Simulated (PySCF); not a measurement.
**BH2O (SMILES [BH]O): UM06-2X/STO-6G**

What is the vertical doublet–quartet gap of BH2O at UM06-2X/STO-6G? The job is set up through a Python script.

The calculation is run with PySCF 2.14.0.

21 further runs of the same task are left out: 8 that didn't finish, 13 set aside as unsound or not needed.

## (1) The system as given

BH2O: 4 atoms, total charge 0, spin state doublet. SMILES: `[BH]O`. The coordinates come from a PBE0-D4/def2-TZVP relaxation.

Bond lengths: B1–O2 1.333 Å, B1–H3 1.201 Å, O2–H4 0.961 Å. Angles: B1–O2–H4 114.6°, O2–B1–H3 121.0°.

## (2) A single-point energy at UM06-2X/STO-6G

File input.xyz:

```xyz
4
BH2O
B     -0.006100    -0.485500     0.388300
O      0.119700     0.544500    -0.448600
H     -1.064200    -1.032400     0.540300
H      1.006100     0.913200    -0.500300
```

File job.py:

```python
# [BH]O
from pyscf import gto, dft

mol = gto.M(
    atom='input.xyz',
    verbose=3,
    max_memory=1860,
    basis='sto-6g',
    spin=1,
)

mf = dft.UKS(mol)
mf.xc = 'm06-2x'
mf.conv_tol = 1e-10
mf.grids.level = 5
mf.kernel()
if not mf.converged:
    mf = mf.newton().run(mf.mo_coeff, mf.mo_occ)

e_final = mf.e_tot
print('E = %.10f Eh' % e_final)
```

Launch:

```
$ OMP_NUM_THREADS=1 python job.py
```

The log of the run:

```text
WARN: HOMO -0.03785074090584 >= LUMO -0.0378507409058393

converged SCF energy = -100.777391903152  <S^2> = 0.75445721  2S+1 = 2.0044523
E = -100.7773919032 Eh
```

Run time: 4.2 s. Hardware: 1 thread of Arm Neoverse V1, shared host; peak memory 0.18 GiB.

## (3) The quartet

File input.py:

```python
from pyscf import gto, dft

molecule = gto.M(
    atom='B -0.006100 -0.485500 0.388300; O 0.119700 0.544500 -0.448600; H -1.064200 -1.032400 0.540300; H 1.006100 0.913200 -0.500300',
    verbose=3,
    max_memory=1860,
    spin=3,
    basis='sto-6g',
)

myscf = dft.UKS(molecule)
myscf.xc = 'm06-2x'
myscf.conv_tol = 1e-10
myscf.grids.level = 5
myscf.kernel()
if not myscf.converged:
    myscf = myscf.newton().run(myscf.mo_coeff, myscf.mo_occ)

e_final = myscf.e_tot
print('E(%s) = %.9f' % ('M06-2X', e_final))
```

Launch:

```
$ OMP_NUM_THREADS=1 python input.py
```

The log of the run:

```text
WARN: HOMO 0.0809112735196847 >= LUMO -0.431896262439639

WARN: HOMO 0.0288817636449027 >= LUMO -0.154384809971144

WARN: HOMO -0.00600918340335821 >= LUMO -0.186229823497898

WARN: HOMO -0.0229931397787905 >= LUMO -0.178728992561215

WARN: HOMO -0.0205457279340903 >= LUMO -0.174889138402462

WARN: HOMO -0.0200760898823067 >= LUMO -0.175479466415098

WARN: HOMO -0.0189353520615353 >= LUMO -0.175847595221473

WARN: HOMO -0.0188855285011421 >= LUMO -0.176170574224575

WARN: HOMO -0.0187907741806963 >= LUMO -0.176482767575453

WARN: HOMO -0.0188310254025369 >= LUMO -0.176105914185453

WARN: HOMO -0.0188324328646258 >= LUMO -0.176345337150134

WARN: HOMO -0.0188077868036373 >= LUMO -0.176279072836544

WARN: HOMO -0.0188115069400827 >= LUMO -0.17628148534859

WARN: HOMO -0.0188102640898844 >= LUMO -0.176282690620751

WARN: HOMO -0.018810507697362 >= LUMO -0.176282906883066

converged SCF energy = -100.428851237146  <S^2> = 3.7517538  2S+1 = 4.0008768
E(M06-2X) = -100.428851237
```

Run time: 5.4 s. Hardware: 1 thread of Arm Neoverse V1, shared host; peak memory 0.18 GiB.

## (4) What came out

Level: UM06-2X/STO-6G.

```
                                        quantity          value
                           doublet: total energy  -100.77739 Eh
                          doublet: dipole moment         1.87 D
     doublet: HOMO energy (highest over α and β)       -3.84 eV
      doublet: LUMO energy (lowest over α and β)        4.66 eV
                                   doublet: ⟨S²⟩          0.754
                           quartet: total energy  -100.42885 Eh
                          quartet: dipole moment         2.20 D
     quartet: HOMO energy (highest over α and β)       -0.51 eV
                                   quartet: ⟨S²⟩          3.752
vertical energy of the quartet above the doublet       9.484 eV
```

**Reading.** At this shape the quartet lies 9.48 eV (915 kJ/mol) above the doublet. In a minimal basis such a difference can be off by several eV, whatever the method.
